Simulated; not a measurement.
Bond length: PBE against B3LYP (VWN5) for 7 species with F–Si bonds (Å; each level at its own relaxed geometries; where no basis is named, def2-TZVP; DFT functionals carry a dispersion term only where D3 is named).

```csv
species,quantity,PBE
"SiF4, singlet",mean F–Si bond,1.581
"CH4F2Si2, F[SiH](F)C=[SiH2] (C1), singlet",mean F–Si bond,1.613
"F2H6Si3 (SMILES F[SiH2][Si@@H](F)[SiH3]), singlet",mean F–Si bond,1.629
"F2H4OSi2 (SMILES F[SiH2]O[SiH2]F), singlet",mean F–Si bond,1.612
"CH6F2Si2 (SMILES FC[SiH2][SiH2]F), singlet",mean F–Si bond,1.628
"SiFCl3, singlet",mean F–Si bond,1.595
"F2H2Si3, F[Si]1(F)[SiH]=[SiH]1 (C2v), singlet",mean F–Si bond,1.614
```

Predict the sign and size of the difference between PBE and B3LYP (VWN5) for these rows.

Over these rows PBE lies above B3LYP (VWN5) in 7 and below it in 0. Mean signed difference +0.013 Å (median +0.013), mean absolute 0.013 Å. Range: +0.012 (CH4F2Si2, F[SiH](F)C=[SiH2] (C1), singlet) to +0.013 (SiF4, singlet); nearest: CH4F2Si2, F[SiH](F)C=[SiH2] (C1), singlet; F2H6Si3 (SMILES F[SiH2][Si@@H](F)[SiH3]), singlet; CH6F2Si2 (SMILES FC[SiH2][SiH2]F), singlet.

```json
[
 {"species": "CH4F2Si2, F[SiH](F)C=[SiH2] (C1), singlet", "quantity": "mean F–Si bond", "PBE": "1.613", "B3LYP (VWN5)": "1.600", "PBE − B3LYP (VWN5)": "+0.012"},
 {"species": "F2H6Si3 (SMILES F[SiH2][Si@@H](F)[SiH3]), singlet", "quantity": "mean F–Si bond", "PBE": "1.629", "B3LYP (VWN5)": "1.617", "PBE − B3LYP (VWN5)": "+0.012"},
 {"species": "CH6F2Si2 (SMILES FC[SiH2][SiH2]F), singlet", "quantity": "mean F–Si bond", "PBE": "1.628", "B3LYP (VWN5)": "1.616", "PBE − B3LYP (VWN5)": "+0.012"},
 {"species": "SiF4, singlet", "quantity": "mean F–Si bond", "PBE": "1.581", "B3LYP (VWN5)": "1.568", "PBE − B3LYP (VWN5)": "+0.013"},
 {"species": "F2H4OSi2 (SMILES F[SiH2]O[SiH2]F), singlet", "quantity": "mean F–Si bond", "PBE": "1.612", "B3LYP (VWN5)": "1.600", "PBE − B3LYP (VWN5)": "+0.013"},
 {"species": "SiFCl3, singlet", "quantity": "mean F–Si bond", "PBE": "1.595", "B3LYP (VWN5)": "1.581", "PBE − B3LYP (VWN5)": "+0.013"},
 {"species": "F2H2Si3, F[Si]1(F)[SiH]=[SiH]1 (C2v), singlet", "quantity": "mean F–Si bond", "PBE": "1.614", "B3LYP (VWN5)": "1.601", "PBE − B3LYP (VWN5)": "+0.013"}
]
```

B3LYP (VWN5) is itself an approximate functional, so these are differences between two approximations. How the rows were picked: each rests on the lowest structure that B3LYP (VWN5) found for a species, here main-group singlets alone whose bonds of this kind lie within 0.06 Å of each other, and only if it has the bonds drawn (isomer and cluster sets apart). 8 such values of this class stand on points that pass the checks (modes over 15 cm⁻¹, clear bonding, no singlet with degenerate open orbitals and, where defined, T1 under 0.022 for singlets or 0.03 for open shells and <S²> within 0.1 of the pure value); species with a large T1 in CCSD(T) are not taken. For 8 of them PBE reaches like points (same bonds, angles within 12°, torsions within 30°, angle sums at three-coordinate atoms within 8°) that pass too. These 7, one a species, are a random draw from those not tabulated elsewhere. Differences are taken before rounding.
